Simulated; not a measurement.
Job for the program: R-wB97M-V/def2-TZVPPD on CH5N (SMILES CN) with ghost functions, monomers drawn apart or pushed together. Files ending in .json are basis or fitting sets from the Basis Set Exchange.

Input:
```yaml
crystal:
  periodic: [false, false, false]
  atoms:
    - {symbol: C, position_ang: [0.42266920, -0.08409219, -0.17174038]}
    - {symbol: N, position_ang: [-0.56392928, 0.64091677, 0.62844889]}
    - {symbol: H, position_ang: [0.01573767, -1.05905078, -0.44483626]}
    - {symbol: H, position_ang: [1.31075178, -0.26230605, 0.43577258]}
    - {symbol: H, position_ang: [0.73302948, 0.42346912, -1.09424791]}
    - {symbol: H, position_ang: [-1.41733207, 0.79590041, 0.10579976]}
    - {symbol: H, position_ang: [-0.21135666, 1.55009867, 0.90148183]}
basis:
  gaussian:
    orbitals: def2-TZVPPD.json
    ghost_atoms:
      - {symbol: Se, position_ang: [-0.38374703, -0.74245878, 3.93872156]}
      - {symbol: H, position_ang: [-0.83950969, -1.76924802, 2.99726632]}
      - {symbol: H, position_ang: [-0.25789081, -1.73417105, 5.02796856]}
hamiltonian:
  xc: {name: wB97M-V}
scf: {lower_state_search: off}
```

The log:

```
WARN dft: RAYON_NUM_THREADS=1 ignored (pool sized by the plan → 1); use --threads N
Functional definition: wB97M-V
these checks for a lower state are left out or cut short: stability, starts, cluster_reference, orbital_swaps, neighbouring_geometries, increment
integrals: 0.22 GiB planned
1167 factors; their error is unknown
integrals: 0.25 GiB planned
337 factors; integrals over basis functions are off by at most 3.9e-5 eV
mean field: 1.62 GiB planned
mean field evaluation 1: about -2604.1516 eV, gradient 4.4e1 eV
mean field evaluation 2: about -2604.8688 eV, gradient 4.0e1 eV
mean field evaluation 4: about -2608.0022 eV, gradient 1.2e0 eV
mean field evaluation 8: about -2607.9966 eV, gradient 4.8e-1 eV
mean field evaluation 16: about -2607.9968 eV, gradient 1.9e-5 eV
mean field -2607.99684697 eV, -95.8421163623 hartree, gradient 4.0e-6 eV, S^2 0.000000; 0 other end points of the search recorded, 0 dependent functions left out
reference -2607.99689887 eV, -95.8421182695 hartree; 9, 9 occupied and 241, 241 virtual orbitals, 1167 factors
Total energy: -2607.99689887 eV, -95.8421182695 hartree
Checks for a lower state left out: stability, starts, cluster_reference, orbital_swaps, neighbouring_geometries, increment
```

Self-consistency was reached.

Cost: very roughly 11 core-seconds.
